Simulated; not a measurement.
Input file:

```yaml
crystal:
  periodic: [false, false, false]
  atoms:
    - {symbol: Na, position_ang: [0.000000, 0.000000, 0.218522]}
    - {symbol: H, position_ang: [0.000000, -0.422193, -2.492102]}
    - {symbol: H, position_ang: [0.000000, 0.422193, -2.492102]}
basis:
  gaussian: {orbitals: x2c-TZVPPall}
total_charge: 1
hamiltonian: {xc: pbe0}
correlation: {method: sc_nevpt2, electrons: all, active_space: {window: {electrons: 2, orbitals: 2}}}
```

```sh
$ dft run in.yaml --threads 1 --pin off --events-out ev --progress --plain --max-ram 2393MiB
```

Q: One thing in this input was set wrong on purpose, beside settings that are merely unusual. What is the gravest fault, and what does the program do?

A: Active space on a functional. How the run ends: refused.
```
Error: invalid value for `correlation.active_space`: it starts from restricted Hartree–Fock orbitals; set hamiltonian.xc: hf without magnetization.spin_polarized
```

The run behind this (3 atoms in its input) lasted 0.03 s of wall time on one thread of AMD EPYC 7B13. The host was shared with other jobs. The program was a development build.
